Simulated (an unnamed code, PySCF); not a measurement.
This unnamed-code input computes a CCSD(T)/cc-pVDZ energy:

Unnamed-code input:
```yaml
crystal:
  periodic: [false, false, false]
  atoms:
    - {symbol: H, position_ang: [-0.00000000, -0.00000000, -1.53619030]}
    - {symbol: C, position_ang: [-0.00000000, -0.00000000, -0.47198407]}
    - {symbol: C, position_ang: [0.00000000, 0.00000000, 0.72801579]}
basis:
  gaussian:
    orbitals: cc-pVDZ
magnetization: {spin_polarized: true, initial_magnetization: 1}
correlation: {method: ccsd_t, electrons: outside_noble_gas}
```

### Question
Write an input for the same energy in PySCF and say what it gives.

### Answer

```python
from pyscf import gto, scf, mp, cc as ccmod

mol = gto.M(
    atom='''
    H    -0.00000000   -0.00000000   -1.53619030
    C    -0.00000000   -0.00000000   -0.47198407
    C     0.00000000    0.00000000    0.72801579
    ''',
    basis='cc-pvdz',
    charge=0,
    spin=1,
    symmetry='C2v',
    verbose=4,
)

mf = scf.UHF(mol)
mf.conv_tol = 1e-10
mf.max_cycle = 100
mf.kernel()
mp2 = mp.MP2(mf, frozen=2).run()
cc = ccmod.CCSD(mf, frozen=2)
cc.max_cycle = 100
cc.kernel()
et = cc.ccsd_t()
print(f'E(CCSD(T)) = {cc.e_tot + et:.9f}')
```
It gives -76.39801 Eh, and the unnamed code -76.39801 Eh, a difference of 0.00 mEh.

It need not be the lowest isomer of its formula.
